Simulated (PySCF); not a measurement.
# Identify the compound

Molecular formula: C5H7N. Simulated spectra:

¹H NMR (500 MHz, computed): δ 6.54 (m, 2H), 6.35 (m, 2H), 3.75 (s, 3H).

¹³C{¹H} NMR (computed): δ 123.8, 114.5, 36.8.

PySCF 2.14.0 with density-fitted response routines calculation with structure optimised with GFN2-xTB, couplings computed with B3LYP/pcJ-1 (spin–dipole term only in couplings to heteroatoms) and shieldings: GIAO PBE0/pcSseg-1; single conformer, no relativistic terms, averaged over atoms made equivalent by symmetry, fast rotation or ring inversion, no solvent.

δ = σ(ref) − σ, references computed at the same level: ¹H (σ = 31.72 ppm) and ¹³C (σ = 186.93 ppm) vs TMS.

Task: Which candidate is it?
A. C=NC1=CCC1
B. Cn1cccc1
C. [H]/N=C/[C@]12C[C@H]1C2

Result: B. 

1. The formula gives 3 degrees of unsaturation (1 ring in the answer).
2. 3 carbon signals for 5 carbons: some carbons are equivalent by symmetry or fast rotation.
3. Carbon types of the structure: 4 × CH, 1 × CH3, which accounts for all hydrogens.
4. δC 123.8: aromatic CH next to a ring nitrogen.
5. δC 114.5: aromatic CH.
6. δC 36.8: methyl carbon bonded to N; deshielded by the electronegative neighbour.
7. δH 6.35: hydrogen on an aromatic CH; ring-current deshielding.
8. δH 3.75: hydrogen on a methyl carbon bonded to N; its carbon carries N, which withdraws density.

The others: C=NC1=CCC1 would give 5 carbon signals, not 3; [H]/N=C/[C@]12C[C@H]1C2 would give 4 carbon signals, not 3.

Multiplet labels drop couplings under 1 Hz and merge nearly equal ones. Couplings among chemically equivalent protons are left out too, so labels in AA′BB′ or AA′XX′ sets are apparent multiplicities. Unscaled 3J(H,H) at this level run about 10 % above measured values. Shifts are as computed. Against solution values, carbons near 30 ppm lie about +3 ppm off and those near 130 ppm about +5 ppm. Of 1211 compounds with measured shifts, 218 miss one by over three times the rms of a fit or turn the order of signals round; such compounds aren't used in these exercises.

Wall time of the runs with 13 atoms in the input: PBE0/pcSseg-1 NMR shielding (3 runs), 12 to 15 s each; B3LYP/pcJ-1 indirect spin-spin coupling, 30 s. They ran on one thread of Intel Xeon Platinum 8488C (where recorded). This isn't a like-for-like benchmark. Some hosts were shared with other jobs, which can slow a run.
